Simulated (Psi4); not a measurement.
# UB3LYP/6-31G(d) (spherical functions) run of C2H4Cl (SMILES [CH2]CCl), part 2 of 2

Psi4 1.11. The steps go on from the part before.

### Step 3. The distorted shape: energy and gradient at UB3LYP/6-31G(d) (spherical functions)

Contents of input.json:

```json
{
  "schema_name": "qcschema_input",
  "schema_version": 1,
  "molecule": {
    "schema_name": "qcschema_molecule",
    "schema_version": 2,
    "symbols": ["C", "C", "Cl", "H", "H", "H", "H"],
    "geometry": [-1.20194896, 0.82755642, -0.33533001, 1.04436848, 0.26415348, 1.03944574, 0.76982907, -3.09721576, 2.33267982, -1.45849062, 0.06542232, -2.84823301, -2.86018364, 1.49204082, 0.62844921, 1.31025295, 1.3569254, 2.75524148, 2.75135809, 0.14632905, -0.09308602],
    "molecular_charge": 0,
    "molecular_multiplicity": 2,
    "fix_symmetry": "c1",
    "fix_com": true,
    "fix_orientation": true
  },
  "driver": "gradient",
  "model": {
    "method": "b3lyp",
    "basis": "6-31G*"
  },
  "keywords": {
    "reference": "uks",
    "puream": true,
    "e_convergence": 1e-09,
    "d_convergence": 1e-08,
    "scf_type": "pk",
    "dft_radial_points": 99,
    "dft_spherical_points": 590,
    "maxiter": 200,
    "scf_properties": ["LOWDIN_CHARGES", "QUADRUPOLE", "MAYER_INDICES"]
  }
}
```

Run with:

```sh
$ psi4 --qcschema input.json -n 1 --memory 1600MB
```

stdout:

```text
Psi4 1.11 release

gradient() will perform analytic gradient computation.

   => Loading Basis Set <=

    Name: 6-31G*
    Role: ORBITAL
    Keyword: BASIS

         ---------------------------------------------------------
                                   SCF
                              UKS Reference
                        1 Threads,   1525 MiB Core
         ---------------------------------------------------------

  ==> Geometry <==

    Molecular point group: c1
    Full point group: C1

    Geometry (in Bohr), charge = 0, multiplicity = 2:

       Center              X                  Y                   Z               Mass
    ------------   -----------------  -----------------  -----------------  -----------------
         C           -1.201948960000     0.827556420000    -0.335330010000    12.000000000000
         C            1.044368480000     0.264153480000     1.039445740000    12.000000000000
         CL           0.769829070000    -3.097215760000     2.332679820000    34.968852682000
         H           -1.458490620000     0.065422320000    -2.848233010000     1.007825032230
         H           -2.860183640000     1.492040820000     0.628449210000     1.007825032230
         H            1.310252950000     1.356925400000     2.755241480000     1.007825032230
         H            2.751358090000     0.146329050000    -0.093086020000     1.007825032230

  Running in c1 symmetry.

  Rotational constants: A =      0.89789  B =      0.10111  C =      0.09737 [cm^-1]
  Rotational constants: A =  26918.07149  B =   3031.22849  C =   2918.99310 [MHz]
  Nuclear repulsion =   92.518161219048281

  Charge       = 0
  Multiplicity = 2
  Electrons    = 33
  Nalpha       = 17
  Nbeta        = 16

  ==> Algorithm <==

  SCF Algorithm Type is PK.
  DIIS enabled.
  MOM disabled.
  Fractional occupation disabled.
  Guess Type is SAD.
  Energy threshold   = 1.00e-09
  Density threshold  = 1.00e-08
  Integral threshold = 1.00e-12

  ==> Primary Basis <==

  Basis Set: 6-31G*
    Blend: 6-31G*
    Number of shells: 28
    Number of basis functions: 54
    Number of Cartesian functions: 57
    Spherical Harmonics?: true
    Max angular momentum: 2

  ==> DFT Potential <==

   => LibXC <=

    Version 7.1.2

   => Composite Functional: B3LYP <=

    B3LYP Hyb-GGA Exchange-Correlation Functional

    Deriv               =              1
    GGA                 =           TRUE
    Meta                =          FALSE

    Exchange Hybrid     =           TRUE
    MP2 Hybrid          =          FALSE

   => Exchange Functionals <=

    0.0800   Slater exchange
    0.7200         Becke 88

   => Exact (HF) Exchange <=

    0.2000               HF

   => Correlation Functionals <=

    0.1900   Vosko, Wilk & Nusair (VWN5_RPA)
    0.8100   Lee, Yang & Parr

   => LibXC Density Thresholds  <==

    XC_HYB_GGA_XC_B3LYP:  1.00E-15

   => Molecular Quadrature <=

    Radial Scheme          =       TREUTLER
    Pruning Scheme         =           NONE
    Nuclear Scheme         =       TREUTLER

    Blocking Scheme        =         OCTREE
    BS radius alpha        =              1
    Pruning alpha          =              1
    Radial Points          =             99
    Spherical Points       =            590
    Total Points           =         385120
    Total Blocks           =           2795
    Max Points             =            256
    Max Functions          =             53
    Weights Tolerance      =       1.00E-15

  ==> Integral Setup <==

  Using in-core PK algorithm.
   Calculation information:
      Number of atoms:                   7
      Number of AO shells:              28
      Number of primitives:             73
      Number of atomic orbitals:        57
      Number of basis functions:        54

      Integral cutoff                 1.00e-12
      Number of threads:                 1

  Performing in-core PK
  Using 2206710 doubles for integral storage.
  We computed 79860 shell quartets total.
  Whereas there are 82621 unique shell quartets.

  ==> DiskJK: Disk-Based J/K Matrices <==

    J tasked:                  Yes
    K tasked:                  Yes
    wK tasked:                  No
    Memory [MiB]:              606
    Schwarz Cutoff:          1E-12

  Cached 100.0% of DFT collocation blocks in 0.525 [GiB].

  Minimum eigenvalue in the overlap matrix is 9.1721969410E-03.
  Reciprocal condition number of the overlap matrix is 2.0013128736E-03.
    Using symmetric orthogonalization.

  ==> Pre-Iterations <==

  SCF Guess: Superposition of Atomic Densities via on-the-fly atomic UHF (no occupation information).

   -------------------------
    Irrep   Nso     Nmo
   -------------------------
     A         54      54
   -------------------------
    Total      54      54
   -------------------------

  ==> Iterations <==

                        Total Energy        Delta E     RMS |[F,P]|

   @UKS iter SAD:  -538.18413059874683   -5.38184e+02   0.00000e+00
   @UKS iter   1:  -538.55975783227200   -3.75627e-01   9.35986e-03 DIIS/ADIIS
   @UKS iter   2:  -538.47847014662193    8.12877e-02   1.14258e-02 DIIS/ADIIS
   @UKS iter   3:  -538.70877701023085   -2.30307e-01   1.39093e-03 DIIS/ADIIS
   @UKS iter   4:  -538.71218773186831   -3.41072e-03   4.55363e-04 DIIS/ADIIS
   @UKS iter   5:  -538.71263413655402   -4.46405e-04   1.07490e-04 DIIS/ADIIS
   @UKS iter   6:  -538.71266680022052   -3.26637e-05   3.63394e-05 DIIS
   @UKS iter   7:  -538.71267428683302   -7.48661e-06   1.32958e-05 DIIS
   @UKS iter   8:  -538.71267500275326   -7.15920e-07   8.07830e-06 DIIS
   @UKS iter   9:  -538.71267518994466   -1.87191e-07   3.06820e-06 DIIS
   @UKS iter  10:  -538.71267522696121   -3.70165e-08   5.25538e-07 DIIS
   @UKS iter  11:  -538.71267522846426   -1.50305e-09   1.55811e-07 DIIS
   @UKS iter  12:  -538.71267522856647   -1.02204e-10   4.84037e-08 DIIS
   @UKS iter  13:  -538.71267522857465   -8.18545e-12   1.66006e-08 DIIS
   @UKS iter  14:  -538.71267522857534   -6.82121e-13   3.40023e-09 DIIS
  Energy and wave function converged.

  ==> Post-Iterations <==

   Electrons on quadrature grid:
      Nalpha   =   17.0000003293 ; deviation = 3.293e-07
      Nbeta    =   16.0000002677 ; deviation = 2.677e-07
      Ntotal   =   33.0000005971 ; deviation = 5.971e-07

   @Spin Contamination Metric:   8.027584586E-03
   @S^2 Expected:                7.500000000E-01
   @S^2 Observed:                7.580275846E-01
   @S   Expected:                5.000000000E-01
   @S   Observed:                5.000000000E-01

    Orbital Energies [Eh]
    ---------------------

    Alpha Occupied:

       1A   -101.504442     2A    -10.248322     3A    -10.238206
       4A     -9.436383     5A     -7.200918     6A     -7.189788
       7A     -7.189280     8A     -0.847051     9A     -0.748865
      10A     -0.609864    11A     -0.491305    12A     -0.442878
      13A     -0.413324    14A     -0.370155    15A     -0.299358
      16A     -0.292449    17A     -0.235427

    Alpha Virtual:

      18A      0.017588    19A      0.032224    20A      0.106365
      21A      0.125481    22A      0.188453    23A      0.252987
      24A      0.401562    25A      0.452132    26A      0.462134
[... 8 lines of this table left out ...]
      51A      2.138465    52A      2.269206    53A      2.447792
      54A      2.598949

    Beta Occupied:

       1A   -101.502743     2A    -10.249406     3A    -10.224733
       4A     -9.434728     5A     -7.196283     6A     -7.188363
       7A     -7.188240     8A     -0.836498     9A     -0.729630
      10A     -0.592495    11A     -0.487214    12A     -0.434753
      13A     -0.394629    14A     -0.365102    15A     -0.293217
      16A     -0.289138

    Beta Virtual:

      17A     -0.096807    18A      0.035167    19A      0.045025
      20A      0.109518    21A      0.130884    22A      0.192860
      23A      0.262175    24A      0.407439    25A      0.461299
[... 9 lines of this table left out ...]
      53A      2.455507    54A      2.610863

    Final Occupation by Irrep:
              A
    DOCC [    16 ]
    SOCC [     1 ]
    NA   [    17 ]
    NB   [    16 ]

  @UKS Final Energy:  -538.71267522857534

   => Energetics <=

    Nuclear Repulsion Energy =             92.5181612190482809
    One-Electron Energy =                -923.9980124024893939
    Two-Electron Energy =                 325.4330709440368992
    DFT Exchange-Correlation Energy =     -32.6658949891710293
    Empirical Dispersion Energy =           0.0000000000000000
    VV10 Nonlocal Energy =                  0.0000000000000000
    Total Energy =                       -538.7126752285753355

  UHF NO Occupations:
  HONO-2 :   15  A 1.9985386
  HONO-1 :   16  A 1.9981213
  HONO-0 :   17  A 1.0000000
  LUNO+0 :   18  A 0.0018787
  LUNO+1 :   19  A 0.0014614
  LUNO+2 :   20  A 0.0004555
  LUNO+3 :   21  A 0.0001569

Computation Completed

Properties will be evaluated at   0.000000,   0.000000,   0.000000 [a0]

Properties computed using the SCF density matrix

 Multipole Moments:

 ------------------------------------------------------------------------------------
     Multipole            Electronic (a.u.)      Nuclear  (a.u.)        Total (a.u.)
 ------------------------------------------------------------------------------------

 L = 1.  Multiply by 2.5417464519 to convert [e a0] to [Debye]
 Dipole X            :        -11.9044441           11.8845481           -0.0198960
 Dipole Y            :         43.9277944          -43.0416909            0.8861034
 Dipole Z            :        -44.6445225           44.3226230           -0.3218995
 Magnitude           :                                                    0.9429711

 L = 2.  Multiply by 1.3450342976 to convert [e a0^2] to [Debye ang]
 Quadrupole XX       :        -63.4184270           44.8817260          -18.5367011
 Quadrupole XY       :         47.4376493          -47.0288059            0.4088434
 Quadrupole XZ       :        -45.4654593           45.1702753           -0.2951839
[... 5 lines of this table left out ...]
 Traceless ZZ        :         -4.6446258            4.9858919            0.3412661

 ------------------------------------------------------------------------------------
  Lowdin Charges: (a.u.)
   Center  Symbol    Alpha    Beta     Spin     Total
       1     C     3.54446  2.65317  0.89129 -0.19763
       2     C     3.10977  3.13819 -0.02842 -0.24796
       3    CL     8.65411  8.46637  0.18774 -0.12048
       4     H     0.42148  0.46543 -0.04395  0.11309
       5     H     0.41779  0.44019 -0.02241  0.14202
       6     H     0.42617  0.41862  0.00756  0.15521
       7     H     0.42622  0.41803  0.00819  0.15575

  Total alpha = 17.00000, Total beta = 16.00000, Total charge = -0.00000

  Mayer Bond Indices:

  Total Bond Index:
  Irrep: 1 Size: 7 x 7

                 1                   2                   3                   4                   5

    1     0.00000000000000     1.14756263282463     0.08400916882393     0.94117111040628     0.92833288643389
    2     1.14756263282463     0.00000000000000     0.85797860830566     0.00353498803228    -0.00720876242625
    3     0.08400916882393     0.85797860830566     0.00000000000000     0.00155388766605     0.00135888642738
    4     0.94117111040628     0.00353498803228     0.00155388766605     0.00000000000000     0.00322855418015
    5     0.92833288643389    -0.00720876242625     0.00135888642738     0.00322855418015     0.00000000000000
    6    -0.00815437312018     0.91839541535328    -0.01071436067640     0.01405214257903     0.00032330195893
    7    -0.00674470765219     0.92260935204461    -0.01049716367242     0.00246599290274     0.00744608729983

                 6                   7

    1    -0.00815437312018    -0.00674470765219
    2     0.91839541535328     0.92260935204461
    3    -0.01071436067640    -0.01049716367242
    4     0.01405214257903     0.00246599290274
    5     0.00032330195893     0.00744608729983
    6     0.00000000000000    -0.00989049540321
    7    -0.00989049540321     0.00000000000000

  Alpha Contribution:
  Irrep: 1 Size: 7 x 7

                 1                   2                   3                   4                   5

    1     0.00000000000000     0.62206158766324     0.02514480003708     0.46225176078824     0.45432694526059
    2     0.62206158766324     0.00000000000000     0.37739138470555     0.00222461848308    -0.00317413340735
    3     0.02514480003708     0.37739138470555     0.00000000000000     0.00064935373871     0.00058066350271
    4     0.46225176078824     0.00222461848308     0.00064935373871     0.00000000000000     0.00261540553736
    5     0.45432694526059    -0.00317413340735     0.00058066350271     0.00261540553736     0.00000000000000
    6    -0.00579140055967     0.46096292055385    -0.00506281312918     0.00738728927613     0.00013154878435
    7    -0.00500386890794     0.46330739902537    -0.00497096283096     0.00108896658411     0.00389821562016

                 6                   7

    1    -0.00579140055967    -0.00500386890794
    2     0.46096292055385     0.46330739902537
    3    -0.00506281312918    -0.00497096283096
    4     0.00738728927613     0.00108896658411
    5     0.00013154878435     0.00389821562016
    6     0.00000000000000    -0.00492651632856
    7    -0.00492651632856     0.00000000000000

  Beta Contribution:
  Irrep: 1 Size: 7 x 7

                 1                   2                   3                   4                   5

    1     0.00000000000000     0.52550104516140     0.05886436878685     0.47891934961804     0.47400594117330
    2     0.52550104516140     0.00000000000000     0.48058722360011     0.00131036954921    -0.00403462901890
    3     0.05886436878685     0.48058722360011     0.00000000000000     0.00090453392735     0.00077822292467
    4     0.47891934961804     0.00131036954921     0.00090453392735     0.00000000000000     0.00061314864279
    5     0.47400594117330    -0.00403462901890     0.00077822292467     0.00061314864279     0.00000000000000
    6    -0.00236297256051     0.45743249479944    -0.00565154754722     0.00666485330290     0.00019175317459
    7    -0.00174083874425     0.45930195301924    -0.00552620084145     0.00137702631863     0.00354787167967

                 6                   7

    1    -0.00236297256051    -0.00174083874425
    2     0.45743249479944     0.45930195301924
    3    -0.00565154754722    -0.00552620084145
    4     0.00666485330290     0.00137702631863
    5     0.00019175317459     0.00354787167967
    6     0.00000000000000    -0.00496397907465
    7    -0.00496397907465     0.00000000000000

  Atomic Valences:

 #  #
 Irrep: 1
      1:    3.086176717716364
      2:    3.842872234134222
      3:    0.923689026874219
      4:    0.966006675766540
      5:    0.933480953873930
      6:    0.904011630691467
      7:    0.905389065519364

	total time  =         17 seconds =       0.28 minutes

         ------------------------------------------------------------
                                   SCF GRAD
         ------------------------------------------------------------

  ==> Geometry <==

    Molecular point group: c1
    Full point group: C1

    Geometry (in Bohr), charge = 0, multiplicity = 2:

       Center              X                  Y                   Z               Mass
    ------------   -----------------  -----------------  -----------------  -----------------
         C           -1.201948960000     0.827556420000    -0.335330010000    12.000000000000
         C            1.044368480000     0.264153480000     1.039445740000    12.000000000000
         CL           0.769829070000    -3.097215760000     2.332679820000    34.968852682000
         H           -1.458490620000     0.065422320000    -2.848233010000     1.007825032230
         H           -2.860183640000     1.492040820000     0.628449210000     1.007825032230
         H            1.310252950000     1.356925400000     2.755241480000     1.007825032230
         H            2.751358090000     0.146329050000    -0.093086020000     1.007825032230

  Nuclear repulsion =   92.518161219048281

  ==> Basis Set <==

  Basis Set: 6-31G*
    Blend: 6-31G*
    Number of shells: 28
    Number of basis functions: 54
    Number of Cartesian functions: 57
    Spherical Harmonics?: true
    Max angular momentum: 2

  ==> DirectJKGrad: Integral-Direct SCF Gradients <==

    Gradient:                    1
    J tasked:                  Yes
    K tasked:                  Yes
    wK tasked:                  No
    Integrals threads:           1
    Schwarz Cutoff:          1E-12

  ==> DFT Potential <==

   => LibXC <=

    Version 7.1.2

   => Composite Functional: B3LYP <=

    B3LYP Hyb-GGA Exchange-Correlation Functional

    Deriv               =              1
    GGA                 =           TRUE
    Meta                =          FALSE

    Exchange Hybrid     =           TRUE
    MP2 Hybrid          =          FALSE

   => Exchange Functionals <=

    0.0800   Slater exchange
    0.7200         Becke 88

   => Exact (HF) Exchange <=

    0.2000               HF

   => Correlation Functionals <=

    0.1900   Vosko, Wilk & Nusair (VWN5_RPA)
    0.8100   Lee, Yang & Parr

   => LibXC Density Thresholds  <==

    XC_HYB_GGA_XC_B3LYP:  1.00E-15

   => Molecular Quadrature <=

    Radial Scheme          =       TREUTLER
    Pruning Scheme         =           NONE
    Nuclear Scheme         =       TREUTLER

    Blocking Scheme        =         OCTREE
    BS radius alpha        =              1
    Pruning alpha          =              1
    Radial Points          =             99
    Spherical Points       =            590
    Total Points           =         385120
    Total Blocks           =           2795
    Max Points             =            256
    Max Functions          =             53
    Weights Tolerance      =       1.00E-15

  -Total Gradient:
     Atom            X                  Y                   Z
    ------   -----------------  -----------------  -----------------
       1        0.015256799489     0.018492697506     0.094287675034
       2       -0.011687929856     0.013219331012    -0.003062129713
       3       -0.000772856470     0.003426048969    -0.002038481184
       4       -0.008374489992    -0.026698035443    -0.090081221231
       5        0.009038078716    -0.001262049278     0.001492996270
       6       -0.000930326034    -0.004321690507    -0.000531847751
       7       -0.002527386073    -0.002856317719    -0.000067188819

	total time  =          3 seconds =       0.05 minutes

    Psi4 run time: 0:00:20.04
```

The result, in JSON:

```text
{
 "driver": "gradient",
 "model": {
  "method": "b3lyp",
  "basis": "6-31G*"
 },
 "success": true,
 "return_result": [0.015256799489014644, 0.01849269750587512, 0.09428767503437341, -0.011687929855983298, 0.013219331012146326, -0.0030621297134752097, -0.0007728564696042493, 0.003426048968822426, -0.002038481184290765, -0.008374489992052894, -0.026698035442956042, -0.09008122123122919, 0.009038078715771863, -0.0012620492782856735, 0.0014929962704701844, -0.0009303260336131422, -0.004321690506801534, -0.0005318477510527497, -0.0025273860730571085, -0.0028563177192361573, -6.718881949657751e-05],
 "properties": {
  "calcinfo_nbasis": 54,
  "calcinfo_nmo": 54,
  "calcinfo_nalpha": 17,
  "calcinfo_nbeta": 16,
  "calcinfo_natom": 7,
  "nuclear_repulsion_energy": 92.51816121904828,
  "return_energy": -538.7126752285753,
  "return_gradient": [0.015256799489014644, 0.01849269750587512, 0.09428767503437341, -0.011687929855983298, 0.013219331012146326, -0.0030621297134752097, -0.0007728564696042493, 0.003426048968822426, -0.002038481184290765, -0.008374489992052894, -0.026698035442956042, -0.09008122123122919, 0.009038078715771863, -0.0012620492782856735, 0.0014929962704701844, -0.0009303260336131422, -0.004321690506801534, -0.0005318477510527497, -0.0025273860730571085, -0.0028563177192361573, -6.718881949657751e-05],
  "scf_one_electron_energy": -923.9980124024894,
  "scf_two_electron_energy": 325.4330709440369,
  "scf_xc_energy": -32.66589498917103,
  "scf_dipole_moment": [-0.019896017201240568, 0.886103429896643, -0.32189953180538566],
  "scf_total_energy": -538.7126752285753,
  "scf_total_gradient": [0.015256799489014644, 0.01849269750587512, 0.09428767503437341, -0.011687929855983298, 0.013219331012146326, -0.0030621297134752097, -0.0007728564696042493, 0.003426048968822426, -0.002038481184290765, -0.008374489992052894, -0.026698035442956042, -0.09008122123122919, 0.009038078715771863, -0.0012620492782856735, 0.0014929962704701844, -0.0009303260336131422, -0.004321690506801534, -0.0005318477510527497, -0.0025273860730571085, -0.0028563177192361573, -6.718881949657751e-05],
  "scf_iterations": 14
 }
}
```

Wall time 22 s (1 thread of Intel Xeon 6975P-C (Granite Rapids), shared host); peak memory 0.79 GiB.

### Step 4. What came out

What follows sums up all 2 parts.

Level: UB3LYP/6-31G* (spherical functions).

| quantity | value |
| --- | --- |
| first shape: total energy | -538.74944 Eh |
| first shape: dipole moment | 2.46 D |
| first shape: HOMO energy (highest over α and β) | -6.37 eV |
| first shape: LUMO energy (lowest over α and β) | -2.63 eV |
| first shape: ⟨S²⟩ | 0.756 |
| distorted shape: total energy | -538.71268 Eh |
| distorted shape: dipole moment | 2.40 D |
| distorted shape: HOMO energy (highest over α and β) | -6.41 eV |
| distorted shape: LUMO energy (lowest over α and β) | -2.63 eV |
| distorted shape: ⟨S²⟩ | 0.758 |
| distorted shape: largest force on an atom | 5.003 eV/Å |
| energy change with the C1–H4 bond stretched from 1.074 to 1.396 Å | 1.001 eV |

In words: With the C1–H4 bond stretched from 1.074 to 1.396 Å the energy rises by 1.00 eV (23 kcal/mol). The first shape isn't relaxed at this level, so the change isn't measured from a minimum.
